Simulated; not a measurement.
Geometry (Å), basis def2-TZVPD:
```xyz
11

C     -0.01016    -0.27995     1.26025
N      0.02753     0.54107     0.00175
C     -0.01788    -0.27139    -1.26204
H      0.84891    -0.94534     1.26049
H      0.02659     0.38821     2.11683
H     -0.93231    -0.85474     1.26625
H      0.87380     1.11491     0.00111
H      0.84116    -0.93675    -1.27205
H      0.01364     0.40257    -2.11427
H     -0.94006    -0.84615    -1.26629
H     -0.75613     1.19782     0.00638
```

Output of a run of the program:

```
WARN dft: RAYON_NUM_THREADS=4 ignored (pool sized by the plan → 4); use --threads N
Functional definition: B97M-V
integrals: 0.08 GiB planned
935 factors; their error is unknown
mean field: 0.84 GiB planned
mean field evaluation 1: about -3675.2871 eV, gradient 7.9e1 eV
mean field evaluation 2: about -3664.7816 eV, gradient 1.0e2 eV
mean field evaluation 4: about -3688.8660 eV, gradient 6.1e0 eV
mean field evaluation 8: about -3688.9508 eV, gradient 4.3e-2 eV
mean field evaluation 16: about -3688.9032 eV, gradient 8.4e-5 eV
mean field -3688.90324065 eV, -135.5646936654 hartree, gradient 8.3e-5 eV, S^2 0.000000; 0 other end points of the search recorded, 0 dependent functions left out
the calculation of the forces begins
reference -3688.90329182 eV, -135.5646955460 hartree; 13, 13 occupied and 170, 170 virtual orbitals, 935 factors
Total energy: -3688.90329182 eV, -135.5646955460 hartree
Atom 0 at    -0.010165    -0.279948     1.260252 Å, force     0.000654     0.016457    -0.056679 eV/Å
Atom 1 at     0.027527     0.541071     0.001752 Å, force     0.002454     0.048227     0.000156 eV/Å
Atom 2 at    -0.017884    -0.271390    -1.262037 Å, force     0.001001     0.016072     0.056785 eV/Å
Atom 3 at     0.848915    -0.945341     1.260487 Å, force    -0.138576     0.113342    -0.019520 eV/Å
Atom 4 at     0.026590     0.388211     2.116830 Å, force    -0.005923    -0.106726    -0.152956 eV/Å
Atom 5 at    -0.932306    -0.854740     1.266246 Å, force     0.149232     0.098703    -0.020450 eV/Å
Atom 6 at     0.873795     1.114912     0.001109 Å, force    -0.215999    -0.134429     0.000205 eV/Å
Atom 7 at     0.841164    -0.936748    -1.272046 Å, force    -0.138451     0.113204     0.021136 eV/Å
Atom 8 at     0.013641     0.402568    -2.114270 Å, force    -0.004989    -0.107761     0.152262 eV/Å
Atom 9 at    -0.940057    -0.846147    -1.266287 Å, force     0.149357     0.098565     0.020206 eV/Å
Atom 10 at    -0.756135     1.197818     0.006379 Å, force     0.201241    -0.155652    -0.001144 eV/Å
Dipole moment:     0.015694     0.308480     0.000999 e Å
```

Task: Write an input that produces this run.

Result: Several could match; the one computed here: 
Input:
```yaml
crystal:
  periodic: [false, false, false]
  atoms:
    - {symbol: C, position_ang: [-0.01016492, -0.27994848, 1.26025238]}
    - {symbol: N, position_ang: [0.02752705, 0.54107075, 0.00175175]}
    - {symbol: C, position_ang: [-0.01788448, -0.27138968, -1.26203737]}
    - {symbol: H, position_ang: [0.84891463, -0.94534137, 1.26048731]}
    - {symbol: H, position_ang: [0.02659022, 0.38821117, 2.11682979]}
    - {symbol: H, position_ang: [-0.93230591, -0.85474018, 1.26624623]}
    - {symbol: H, position_ang: [0.87379519, 1.11491211, 0.00110891]}
    - {symbol: H, position_ang: [0.84116373, -0.93674781, -1.27204628]}
    - {symbol: H, position_ang: [0.01364080, 0.40256842, -2.11426959]}
    - {symbol: H, position_ang: [-0.94005682, -0.84614662, -1.26628736]}
    - {symbol: H, position_ang: [-0.75613474, 1.19781794, 0.00637869]}
basis:
  gaussian:
    orbitals: def2-TZVPD
hamiltonian:
  xc: {name: B97M-V}
total_charge: 1
output: {forces: true}
```
